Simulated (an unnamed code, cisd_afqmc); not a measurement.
System: C$_{2}$H$_{2}$O, charge 0, singlet. C2H2O (SMILES C=C=O).
B3LYP-D3(BJ)/def2-TZVP minimum from the unnamed code:
```xyz
5

C      0.0091     0.0017    -1.2056
C     -0.0008    -0.0001     0.1027
H      0.0282     0.9401    -1.7377
H     -0.0018    -0.9351    -1.7406
O     -0.0096    -0.0018     1.2620
```
Charge 0, spin multiplicity 1.

Atomisation energy term by term, kcal/mol (programs: unnamed code, cisd_afqmc). Open shells are spin-unrestricted; no spin-orbit coupling. Correlated methods leave the cores frozen. Rows without X2C or -DK are non-relativistic. The Monte Carlo rows (phaseless AFQMC, CISD trial, step 0.005/hartree) carry one-sigma bars that omit the constraint's bias. Outlying blocks are dropped, and bars are widened where a walk drifts. Over all cases where full CI ran beside it in this data, AFQMC minus full CI had a median of +0.1 mEh and passed +0.4 mEh in a tenth of the cases. CBS(X,Y): correlation extrapolated as X^-3, Hartree-Fock from the larger set (Q,5: extrapolated as (X+1)exp(-9√X)). A bracket is a step between two methods taken in the basis named. '+ core + X2C': CCSD(T) terms for core correlation (cc-pwCVTZ) and scalar relativity (cc-pVTZ-DK). For partners of very few electrons the exact lower level stands in for a higher one.

```tsv
term	basis	kcal/mol
Hartree-Fock	CBS(cc-pVQZ,cc-pV5Z)	371.65
CCSD correlation	CBS(cc-pVQZ,cc-pV5Z)	145.66
(T)	CBS(cc-pVQZ,cc-pV5Z)	13.13
CCSDT(Q) - CCSD(T)	cc-pVDZ	0.90
core correlation	cc-pwCVTZ	2.67
scalar relativity	X2C, cc-pVTZ-DK	-0.47
minus zero-point energy	B3LYP-D3(BJ)/def2-TZVP, harmonic	-19.80
sum: D0		513.7
```

The step beyond CCSD(T) by other levels: AFQMC/CISD in cc-pVDZ 0.55 ± 0.29 kcal/mol.
